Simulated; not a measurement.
The P1–P2 bond of P2 is stretched (multiplicity 1).


Correlated levels freeze the cores.

Run with Gaussian orbitals. Each number belongs to the level named beside it.

Natural occupations of CASSCF(10,8)/cc-pV(T+d)Z:

```csv
R (Å),occupations
1.889,1.994 1.986 1.975 1.917 1.917 0.091 0.091 0.029
3.307,1.999 1.998 1.480 1.145 1.145 0.856 0.856 0.522
7.558,2.000 2.000 1.001 1.000 1.000 1.000 1.000 0.999
```

Count the electrons that have left the 5 most occupied orbitals, and the effectively unpaired electrons Σ min(n, 2 − n).


- R = 1.889 Å: 0.21 electrons in the weakly occupied orbitals, 0.42 unpaired
- R = 3.307 Å: 2.23 electrons in the weakly occupied orbitals, 4.47 unpaired
- R = 7.558 Å: 3.00 electrons in the weakly occupied orbitals, 6.00 unpaired
Each bonding pair that breaks into one electron on either fragment adds two; pairs that stay whole add only the little that their own correlation moves into empty orbitals.
